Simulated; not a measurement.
# Two structures, one formula

The two ends of one reaction step of CH$_{2}$F$_{3}$, doublet (PBE0-D4/def2-TZVP).

A:

```json
{"atom": "F1", "x (Å)": "0.4945", "y (Å)": "0.7471", "z (Å)": "-0.5415"}
{"atom": "C2", "x (Å)": "0.4526", "y (Å)": "0.5461", "z (Å)": "0.7782"}
{"atom": "F3", "x (Å)": "-1.5003", "y (Å)": "-1.0809", "z (Å)": "-1.1813"}
{"atom": "F4", "x (Å)": "1.6669", "y (Å)": "0.4670", "z (Å)": "1.2751"}
{"atom": "H5", "x (Å)": "-0.8889", "y (Å)": "-0.4260", "z (Å)": "-1.4069"}
{"atom": "H6", "x (Å)": "-0.2247", "y (Å)": "-0.2533", "z (Å)": "1.0766"}
```

B:

```
atom    x (Å)    y (Å)    z (Å)
  F1   0.3155   0.7629  -1.3018
  C2   0.4083   0.4783   1.2124
  F3  -1.2518  -1.0217  -0.3295
  F4   1.6546   0.3522   1.2718
  H5  -0.3551   0.1077  -1.2748
  H6  -0.7713  -0.6795   0.4221
```

Program: an electronic-structure code. Basis: def2-TZVPP. Cores are frozen in the correlated methods; orbitals are unrestricted. B3LYP uses VWN-RPA correlation.

(1) Which structure is lower at CCSD(T), and by how much? (To be estimated.)

No T1 diagnostic of these runs exceeds 0.016. ⟨S²⟩ of the unrestricted Hartree–Fock references: 0.76 (a pure state has 0.75).

Answers

(1) The calculation gives: A, by 192.9 kJ/mol (electronic energy, against the other). By their contacts, A is a complex of CHF₂ ([F][CH][F]) + HF and B is a complex of CF + HF + HF.

All methods give the same order:

```csv
method,E(B) − E(A) (kJ/mol)
SPW92,222.1
PBE-D4,203.5
BLYP-D4,185.0
r2SCAN-D4,212.4
B97M-V,200.6
PBE0-D4,214.2
B3LYP-D4,196.5
r2SCAN0-D4,218.1
BHLYP-D4,203.4
CAM-B3LYP-D4,202.5
wB97X-V,202.5
wB97M-V,194.0
B2PLYP,198.6
PBE-QIDH,216.4
RPA on PBE,184.2
HF,195.8
MP2,206.4
CCSD,195.2
CCSD(T),192.9
```

Labels in which every atom is bracketed show which atoms are joined, not bond orders.

For scale, one of the runs: CCSD(T)/def2-TZVPP, 152 basis functions, launched by `dft run in.yaml --threads 4 --pin off --events-out ev --progress --plain --max-ram 9574MiB`. The run took 100 s on 4 CPU threads of an Arm Neoverse V1 (shared host), with 3 GiB of host memory at its peak.
